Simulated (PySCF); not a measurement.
Ligands exchanged one at a time, B F-Cl. Gas-phase values, no solvent. Strings in code marks are SMILES.

The dipole moment from two functionals at the same geometries (PBE0-D3(BJ)/def2-TZVP), both in PySCF: PBE-D3(BJ)/def2-TZVP and ωB97X-D3(BJ)/def2-TZVP. 

```json
[
 {"species": "0 of 3 F replaced by Cl (`FB(F)F`)", "PBE-D3(BJ)/def2-TZVP (D)": "0.00"},
 {"species": "1 of 3 F replaced by Cl", "PBE-D3(BJ)/def2-TZVP (D)": "0.23"},
 {"species": "2 of 3 F replaced by Cl (`FB(Cl)Cl`)", "PBE-D3(BJ)/def2-TZVP (D)": "0.26"}
]
```

What does ωB97X-D3(BJ)/def2-TZVP give for each?


- 0 of 3 F replaced by Cl (`FB(F)F`): 0.00
- 1 of 3 F replaced by Cl: 0.24
- 2 of 3 F replaced by Cl (`FB(Cl)Cl`): 0.26
Over these rows, drawn at random from the members with no instability flagged (it was tested for open shells, ions and some series alone), PBE minus ωB97X-D3(BJ): mean 0.00 D, from -0.01 D to 0.00 D.
